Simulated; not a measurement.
Breaking the P1–P2 bond in P2 (multiplicity 1 held). Energies count from the point at 1.889 Å.


Restricted levels (R-, RO-) in cc, def2 and unpolarised 6-31G sets keep to the state of the molecule at rest. Active spaces are followed from rest. Curves can end on different states.

Correlated levels freeze the cores.

The values were computed with an electronic-structure code. Each number belongs to the level named beside it.

R-PBE/cc-pV(T+d)Z gives 9.027 eV for the energy at R = 7.558 Å.

**Question.** Predict the shift from PBE, with its sign, for: R-r2SCAN/cc-pV(T+d)Z, R-wB97X-V/cc-pV(T+d)Z, R-CCSD(T)/cc-pV(T+d)Z, SC-NEVPT2 on CASSCF(10,8)/cc-pV(T+d)Z, FIC-MRCISD+Q on CASSCF(10,8)/cc-pV(T+d)Z.

**Answer.** R-r2SCAN/cc-pV(T+d)Z 0.806; R-wB97X-V/cc-pV(T+d)Z 6.891; R-CCSD(T)/cc-pV(T+d)Z -14.057; SC-NEVPT2 on CASSCF(10,8)/cc-pV(T+d)Z -4.559; FIC-MRCISD+Q on CASSCF(10,8)/cc-pV(T+d)Z -4.473 eV. 2 of 5 lie above PBE; the widest gap is to R-CCSD(T)/cc-pV(T+d)Z. At this distance the R-CCSD(T) curve has turned over and fallen below its value at 1.889 Å, which is a failure of restricted coupled cluster on a broken bond and not the bond's true energy.

Doubts at one or more of the structures used: a restricted determinant that unrestricted orbitals would lower (R-PBE/cc-pV(T+d)Z, R-r2SCAN/cc-pV(T+d)Z, R-wB97X-V/cc-pV(T+d)Z, R-CCSD(T)/cc-pV(T+d)Z); other coupled-cluster roots lie near (R-CCSD(T)/cc-pV(T+d)Z).
